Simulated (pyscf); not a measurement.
Optimised with ωB97X-D3(BJ)/def2-SVP in PySCF.

Problem. How much does it cost (ΔH, 298 K, ωB97M-D3(BJ)/def2-TZVP) to split F–Hf(F)(F)–SiH₃ (SMILES [F][Hf]([F])([F])[SiH3]) at its Hf–Si bond into [F–Hf(F)–F]• + SiH₃•?

Solution. Hf–Si to [F–Hf(F)–F]• + SiH₃•: 2.67 eV. The 7 functionals that were run give +2.45 (M06-2X) to +3.08 eV (ωB97X-D3(BJ)). The radicals are drawn with the spin at the cut bond; how far it spreads was not checked. Open-shell species with a d-block atom are single-reference here; other states, and whether the spin sits on metal or ligand, were not checked. Elements past Kr carry the def2 core potentials, without spin-orbit coupling.
